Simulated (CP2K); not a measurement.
# PM6 run of C3H4O (methoxyacetylene)

What is the vertical electron affinity of C3H4O (methoxyacetylene) at PM6? 

The calculation is run with CP2K 2026.2.

## (1) Starting point

C3H4O: 8 atoms, total charge 0, spin state singlet. SMILES: `C#COC`. Geometry: relaxed at GFN2-xTB.

Bond lengths: C1–C2 1.197 Å, C2–O3 1.302 Å, O3–C4 1.416 Å, C1–H5 1.045 Å, C4–H6 1.095 Å, C4–H7 1.089 Å, C4–H8 1.094 Å. Angles: C1–C2–O3 177.4°, C2–O3–C4 114.7°, C2–C1–H5 175.3°, O3–C4–H6 111.0°, O3–C4–H7 106.4°, O3–C4–H8 111.1°, H6–C4–H7 109.7°, H6–C4–H8 108.9°, H7–C4–H8 109.8°.

## (2) Energy and gradient at PM6

File molecule.xyz:

```xyz
8

C      0.257240     1.594660    -1.296300
C      0.456380     0.513130    -0.822430
O      0.614110    -0.667380    -0.296200
C     -0.218300    -0.935520     0.816870
H      0.169040     2.547670    -1.716810
H     -0.042470    -0.214730     1.621850
H      0.038960    -1.936890     1.158060
H     -1.274960    -0.900940     0.534960
```

File job.inp:

```
&GLOBAL
  PROJECT job
  RUN_TYPE ENERGY_FORCE
  PRINT_LEVEL MEDIUM
&END GLOBAL

&FORCE_EVAL
  METHOD QS
  &DFT
    &QS
      METHOD PM6
      EPS_DEFAULT 1.0E-10
      &SE
        &COULOMB
          CUTOFF [angstrom] 50
          RC_RANGE [angstrom] 0
        &END COULOMB
        &EXCHANGE
          CUTOFF [angstrom] 50
          RC_RANGE [angstrom] 0
        &END EXCHANGE
      &END SE
    &END QS
    &POISSON
      PERIODIC NONE
      POISSON_SOLVER ANALYTIC
    &END POISSON
    &SCF
      SCF_GUESS ATOMIC
      EPS_SCF 1.0E-07
      MAX_SCF 150
      ADDED_MOS 2
      &DIAGONALIZATION
        ALGORITHM STANDARD
      &END DIAGONALIZATION
      &MIXING
        METHOD DIRECT_P_MIXING
        ALPHA 0.4
      &END MIXING
    &END SCF
    ! extra output
    &PRINT
      &MOMENTS
        PERIODIC F
        REFERENCE COM
        MAX_MOMENT 1
      &END MOMENTS
      &MO ON
        ENERGIES T
        OCCUPATION_NUMBERS T
        NDIGITS 6
        &EACH
          QS_SCF 0
        &END EACH
        ADD_LAST NUMERIC
      &END MO
      &HIRSHFELD OFF
      &END HIRSHFELD
    &END PRINT
  &END DFT
  &SUBSYS
    &CELL
      ABC 9.9 12.5 11.3
      PERIODIC NONE
    &END CELL
    &TOPOLOGY
      COORD_FILE_NAME molecule.xyz
      COORD_FILE_FORMAT XYZ
      &CENTER_COORDINATES
      &END CENTER_COORDINATES
    &END TOPOLOGY
  &END SUBSYS
  &PRINT
    &FORCES ON
    &END FORCES
  &END PRINT
&END FORCE_EVAL
```

The run is started by

```bash
$ OMP_NUM_THREADS=1 cp2k.psmp -i job.inp -o job.out
```

What it wrote (excerpt; [...] marks lines left out):

```text
CP2K| version string:                                       CP2K version 2026.2
[...]
 GLOBAL| Method name                                                        CP2K
[...]
 GLOBAL| Run type                                                   ENERGY_FORCE
[...]
                             - Atoms:                                          8
[...]
                             - Spherical basis functions:                     20
[...]
 Number of electrons:                                                         22
[...]
     1 P_Mix/Diag. 0.40E+00    0.0     0.93738193       -20.1806467332 -2.02E+01
[...]
    18 DIIS/Diag.  0.65E-07    0.0     0.00000009       -26.1249858617 -4.97E-14
  *** SCF run converged in    18 steps ***
  Core-core repulsion energy [eV]:                           1317.42453467262794
  Core Hamiltonian energy [eV]:                             -1156.66446804369480
  Two-electron integral energy [eV]:                        -1743.31417031559613
  Electronic energy [eV]:                                   -2028.32155320149263
  Total energy [eV]:                                         -710.89701852886481
  Atomic reference energy [eV]:                               711.57141155906982
  Heat of formation [kcal/mol]:                                15.55187396271496
[...]
 SE_DIPOLE| Moment [Debye]          1.20222623       0.45782706      -1.78228674
 SE_DIPOLE| Derivative [a.u.]       0.00000000       0.00000000       0.00000000
 ENERGY| Total FORCE_EVAL ( QS ) energy [hartree]            -26.124985861664797
 FORCES| Atomic forces [hartree/bohr]
 FORCES|   Atom     x               y               z               |f|
 FORCES|      1 -1.05992121E-03  2.94547547E-02 -1.26390449E-02   3.20694787E-02
 FORCES|      2 -4.37849677E-03 -5.61442690E-03  6.68943287E-03   9.76941838E-03
 FORCES|      3  2.58810039E-02 -1.46436700E-02 -2.05101128E-02   3.61237894E-02
 FORCES|      4 -2.50329114E-02  1.76927818E-03  2.80315731E-02   3.76237437E-02
 FORCES|      5  3.73867030E-04 -7.55126461E-03  1.52375482E-03   7.71253541E-03
 FORCES|      6  1.57720050E-03  1.39892350E-03  2.07734266E-03   2.95971298E-03
 FORCES|      7  5.19004061E-03 -4.08554024E-03 -3.37099594E-03   7.41564389E-03
 FORCES|      8 -2.55078268E-03 -7.28054646E-04 -1.80194978E-03   3.20680197E-03
 FORCES| Sum     2.87964097E-16 -3.60822483E-16 -6.66133815E-16
 FORCES| Total atomic force                                       8.10463105E-16
[...]
```

Run time: 0.98 s. Hardware: 1 thread of Intel Xeon Platinum 8259CL at 2.50GHz (Skylake/Cascade Lake), shared host; peak memory 0.19 GiB.

## (3) The doublet anion at the same level

molecule.xyz is that of step 2.

File molecule.inp:

```
&global
  project molecule
  run_type ENERGY_FORCE
  print_level MEDIUM
&end global
&force_eval
  method QUICKSTEP
  &dft
    charge -1
    multiplicity 2
    uks T
    &qs
      method PM6
      eps_default 1.0E-10
      &se
        &coulomb
          cutoff [angstrom] 50
          rc_range [angstrom] 0
        &end coulomb
        &exchange
          cutoff [angstrom] 50
          rc_range [angstrom] 0
        &end exchange
      &end se
    &end qs
    # no periodic images
    &poisson
      periodic NONE
      poisson_solver ANALYTIC
    &end poisson
    &scf
      scf_guess ATOMIC
      eps_scf 1.0E-07
      max_scf 150
      added_mos 4
      &diagonalization
        algorithm STANDARD
      &end diagonalization
      &mixing
        method DIRECT_P_MIXING
        alpha 0.4
      &end mixing
    &end scf
    &print
      &moments
        periodic F
        reference COM
        max_moment 1
      &end moments
      &mo ON
        energies T
        occupation_numbers T
        ndigits 6
        &each
          qs_scf 0
        &end each
        add_last NUMERIC
      &end mo
      &hirshfeld OFF
      &end hirshfeld
    &end print
  &end dft
  # structure
  &subsys
    # vacuum box
    &cell
      abc 9.9 12.5 11.3
      periodic NONE
    &end cell
    &topology
      coord_file_name molecule.xyz
      coord_file_format XYZ
      &center_coordinates
      &end center_coordinates
    &end topology
  &end subsys
  &print
    &forces ON
    &end forces
  &end print
&end force_eval
```

The run is started by

```bash
$ OMP_NUM_THREADS=1 cp2k.psmp molecule.inp > molecule.out
```

What it wrote (excerpt; [...] marks lines left out):

```text
CP2K| version string:                                       CP2K version 2026.2
[...]
 GLOBAL| Method name                                                        CP2K
[...]
 GLOBAL| Run type                                                   ENERGY_FORCE
[...]
                             - Atoms:                                          8
[...]
                             - Spherical basis functions:                     20
[...]
 Number of electrons:                                                         12
[...]
     1 P_Mix/Diag. 0.40E+00    0.0     0.45453334       -20.3725658724 -2.04E+01
[...]
    30 DIIS/Diag.  0.10E-06    0.0     0.00000009       -26.1140529574 -5.72E-13
  *** SCF run converged in    30 steps ***
  Core-core repulsion energy [eV]:                           1317.42453467262794
  Core Hamiltonian energy [eV]:                             -1191.91744082366654
  Two-electron integral energy [eV]:                        -1672.21322584640370
  Electronic energy [eV]:                                   -2028.02405374686828
  Total energy [eV]:                                         -710.59951907424056
  Atomic reference energy [eV]:                               711.57141155906982
  Heat of formation [kcal/mol]:                                22.41237490959744
[...]
 ENERGY| Total FORCE_EVAL ( QS ) energy [hartree]            -26.114052957399842
 FORCES| Atomic forces [hartree/bohr]
 FORCES|   Atom     x               y               z               |f|
 FORCES|      1 -1.05244929E-02  6.83585424E-02 -2.57594440E-02   7.38051775E-02
 FORCES|      2  3.15956326E-02 -4.18881981E-02 -1.17178682E-02   5.37607066E-02
 FORCES|      3  2.56372650E-02  2.68086572E-02 -4.45668589E-02   5.79842942E-02
 FORCES|      4 -4.87326844E-02 -3.68231177E-02  7.79886504E-02   9.90608203E-02
 FORCES|      5 -1.87463734E-03 -1.57257586E-02  8.42151291E-03   1.79369905E-02
 FORCES|      6  5.65397989E-04 -2.13741614E-03 -3.51189931E-03   4.14989872E-03
 FORCES|      7 -5.74023727E-04  1.51939919E-03 -3.62942833E-04   1.66427300E-03
 FORCES|      8  3.90754266E-03 -1.12108315E-04 -4.91150070E-04   3.93988405E-03
 FORCES| Sum     2.35922393E-16 -3.88578059E-16 -1.52655666E-16
 FORCES| Total atomic force                                       4.79537314E-16
[...]
```

Run time: 1.1 s. Hardware: 1 thread of Intel Xeon Platinum 8259CL at 2.50GHz (Skylake/Cascade Lake), shared host; peak memory 0.19 GiB.

## (4) Summary of results

Level: PM6.

| quantity | value |
| --- | --- |
| singlet C3H4O: total energy | -26.12499 Eh |
| singlet C3H4O: dipole moment | 2.20 D |
| singlet C3H4O: HOMO energy | -9.81 eV |
| singlet C3H4O: LUMO energy | 0.80 eV |
| singlet C3H4O: HOMO–LUMO gap | 10.61 eV |
| singlet C3H4O: heat of formation at this unrelaxed shape | 15.6 kcal/mol |
| singlet C3H4O: largest force on an atom | 1.935 eV/Å |
| doublet anion: total energy | -26.11405 Eh |
| doublet anion: HOMO energy (highest over α and β) | -0.33 eV |
| doublet anion: LUMO energy (lowest over α and β) | 8.13 eV |
| doublet anion: heat of formation at this unrelaxed shape | 22.4 kcal/mol |
| doublet anion: largest force on an atom | 5.094 eV/Å |
| vertical electron affinity (to the doublet anion) | -0.297 eV |

The anion lies 0.30 eV (6.9 kcal/mol) above the neutral: the electron isn't bound at this level. The largest force (singlet C3H4O) is 1.93 eV/Å: the shape isn't a stationary point for this species at this level.
